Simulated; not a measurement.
Input (B3LYP-D3(BJ)/def2-TZVP):

Input:
```yaml
crystal:
  periodic: [false, false, false]
  atoms:
    - {symbol: O, position_ang: [0.71192874, 1.67889246, -0.14835691]}
    - {symbol: C, position_ang: [0.35429790, 0.52959266, -0.04536439]}
    - {symbol: N, position_ang: [1.23742696, -0.49324408, 0.06999034]}
    - {symbol: C, position_ang: [-1.09311170, 0.08591397, -0.03129745]}
    - {symbol: H, position_ang: [0.94270414, -1.44874834, 0.15669215]}
    - {symbol: H, position_ang: [-1.73674970, 0.95418531, -0.13238848]}
    - {symbol: H, position_ang: [-1.27992360, -0.59953895, -0.85488605]}
    - {symbol: H, position_ang: [-1.31684126, -0.42102641, 0.90462491]}
    - {symbol: H, position_ang: [2.22222201, -0.28799017, 0.07047091]}
basis:
  gaussian:
    orbitals: def2-TZVP
hamiltonian:
  xc: b3lyp
  dispersion: d3bj
relax: {f_tol: 0.002, max_steps: 150}
```

Output:

```
WARN dft: RAYON_NUM_THREADS=4 ignored (pool sized by the plan → 4); use --threads N
Functional definition: B3LYP
integrals: 0.05 GiB planned
886 factors; their error is unknown
mean field: 0.59 GiB planned
mean field evaluation 1: about -5685.3755 eV, gradient 7.4e1 eV
mean field evaluation 2: about -5676.2279 eV, gradient 9.9e1 eV
mean field evaluation 4: about -5695.5232 eV, gradient 6.1e0 eV
mean field evaluation 8: about -5695.5915 eV, gradient 1.3e-1 eV
mean field evaluation 16: about -5695.5897 eV, gradient 4.8e-5 eV
mean field -5695.58965506 eV, -209.3090592140 hartree, gradient 4.8e-5 eV, S^2 0.000000; 0 other end points of the search recorded, 0 dependent functions left out
the calculation of the forces begins
reference -5695.58988174 eV, -209.3090675443 hartree; 16, 16 occupied and 138, 138 virtual orbitals, 886 factors
relax step   1: F+E_penalty+E_count = -5695.82633726 eV  Δ(F+E_penalty+E_count) = +0.000e0 eV  max|allowed force component| = 5.688e-1 eV/Å  Δτ_max = 0.0000 Å  (28 SCF iters, accepted)
these checks for a lower state are left out or cut short: starts, cluster_reference, orbital_swaps, neighbouring_geometries, increment
integrals: 0.05 GiB planned
886 factors; their error is unknown
mean field: 0.59 GiB planned
mean field -5695.59759008 eV, -209.3093508207 hartree, gradient 1.4e-5 eV, S^2 0.000000; 0 other end points of the search recorded, 0 dependent functions left out
the calculation of the forces begins
reference -5695.59781751 eV, -209.3093591787 hartree; 16, 16 occupied and 138, 138 virtual orbitals, 886 factors
relax step   2: F+E_penalty+E_count = -5695.83352623 eV  Δ(F+E_penalty+E_count) = -7.189e-3 eV  max|allowed force component| = 1.139e-1 eV/Å  Δτ_max = 0.0188 Å  (31 SCF iters, accepted)
these checks for a lower state are left out or cut short: starts, cluster_reference, orbital_swaps, neighbouring_geometries, increment
integrals: 0.05 GiB planned
886 factors; their error is unknown
mean field: 0.59 GiB planned
mean field -5695.59884649 eV, -209.3093969930 hartree, gradient 1.4e-5 eV, S^2 0.000000; 0 other end points of the search recorded, 0 dependent functions left out
the calculation of the forces begins
reference -5695.59907437 eV, -209.3094053674 hartree; 16, 16 occupied and 138, 138 virtual orbitals, 886 factors
relax step   3: F+E_penalty+E_count = -5695.83448156 eV  Δ(F+E_penalty+E_count) = -9.553e-4 eV  max|allowed force component| = 1.556e-2 eV/Å  Δτ_max = 0.0110 Å  (33 SCF iters, accepted)
these checks for a lower state are left out or cut short: starts, cluster_reference, orbital_swaps, neighbouring_geometries, increment
integrals: 0.05 GiB planned
886 factors; their error is unknown
mean field: 0.58 GiB planned
mean field evaluation 32: about -5695.5999 eV, gradient 4.5e-1 eV
mean field -5695.59886980 eV, -209.3093978496 hartree, gradient 1.4e-5 eV, S^2 0.000000; 0 other end points of the search recorded, 0 dependent functions left out
the calculation of the forces begins
reference -5695.59909769 eV, -209.3094062245 hartree; 16, 16 occupied and 138, 138 virtual orbitals, 886 factors
relax step   4: F+E_penalty+E_count = -5695.83451065 eV  Δ(F+E_penalty+E_count) = -2.909e-5 eV  max|allowed force component| = 1.559e-2 eV/Å  Δτ_max = 0.0019 Å  (34 SCF iters, accepted)
these checks for a lower state are left out or cut short: starts, cluster_reference, orbital_swaps, neighbouring_geometries, increment
integrals: 0.05 GiB planned
886 factors; their error is unknown
mean field: 0.59 GiB planned
mean field -5695.59887457 eV, -209.3093980248 hartree, gradient 1.4e-5 eV, S^2 0.000000; 0 other end points of the search recorded, 0 dependent functions left out
the calculation of the forces begins
reference -5695.59910244 eV, -209.3094063989 hartree; 16, 16 occupied and 138, 138 virtual orbitals, 886 factors
relax step   5: F+E_penalty+E_count = -5695.83452432 eV  Δ(F+E_penalty+E_count) = -1.367e-5 eV  max|allowed force component| = 2.344e-3 eV/Å  Δτ_max = 0.0016 Å  (32 SCF iters, accepted)
these checks for a lower state are left out or cut short: starts, cluster_reference, orbital_swaps, neighbouring_geometries, increment
integrals: 0.05 GiB planned
886 factors; their error is unknown
mean field: 0.59 GiB planned
mean field -5695.59887289 eV, -209.3093979630 hartree, gradient 1.4e-5 eV, S^2 0.000000; 0 other end points of the search recorded, 0 dependent functions left out
the calculation of the forces begins
reference -5695.59910076 eV, -209.3094063371 hartree; 16, 16 occupied and 138, 138 virtual orbitals, 886 factors
relax step   6: F+E_penalty+E_count = -5695.83452525 eV  Δ(F+E_penalty+E_count) = -9.324e-7 eV  max|allowed force component| = 1.520e-3 eV/Å  Δτ_max = 0.0014 Å  (33 SCF iters, accepted)
integrals: 0.05 GiB planned
886 factors; their error is unknown
mean field: 0.59 GiB planned
mean field evaluation 64: about -5695.5916 eV, gradient 2.1e0 eV
mean field -5695.59887289 eV, -209.3093979630 hartree, gradient 1.4e-5 eV, S^2 0.000000; 1 other end points of the search recorded, 0 dependent functions left out
the calculation of the forces begins
reference -5695.59910076 eV, -209.3094063371 hartree; 16, 16 occupied and 138, 138 virtual orbitals, 886 factors
Total energy: -5695.83475312 eV, -209.3180664018 hartree
Atom 0 at     0.702191     1.677769    -0.146936 Å, force     0.000960     0.000080    -0.000388 eV/Å
Atom 1 at     0.354310     0.518282    -0.044034 Å, force    -0.001520     0.000896     0.001078 eV/Å
Atom 2 at     1.254435    -0.500837     0.070366 Å, force    -0.000020    -0.000040    -0.000355 eV/Å
Atom 3 at    -1.099836     0.089290    -0.031681 Å, force     0.000534    -0.000812    -0.000448 eV/Å
Atom 4 at     0.972105    -1.460042     0.156907 Å, force    -0.000022     0.000383    -0.000351 eV/Å
Atom 5 at    -1.726131     0.970427    -0.135464 Å, force     0.000669     0.000033    -0.000267 eV/Å
Atom 6 at    -1.306386    -0.600275    -0.852829 Å, force    -0.000762    -0.000223     0.000249 eV/Å
Atom 7 at    -1.343806    -0.419258     0.903396 Å, force    -0.000019    -0.000241     0.000159 eV/Å
Atom 8 at     2.235072    -0.277320     0.069761 Å, force     0.000180    -0.000076     0.000323 eV/Å
Dipole moment:    -0.067215    -0.810386     0.076480 e Å
```
